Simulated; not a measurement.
## Surface energy of the (110) face of fcc Sr at several levels of theory

No measured value is used here.

Q: Put these levels in order of the surface energy of the (110) face that they give for fcc Sr, smallest first: LDA, PBE, PBEsol.

A: PBE (0.41 J/m²), PBEsol (0.46 J/m²), LDA (0.49 J/m²)

Computed faces are unreconstructed. Each level is taken at its own relaxed cell. The program's density-functional and Hartree–Fock values are scalar-relativistic unless marked +SOC, with PAW data made under PBE.
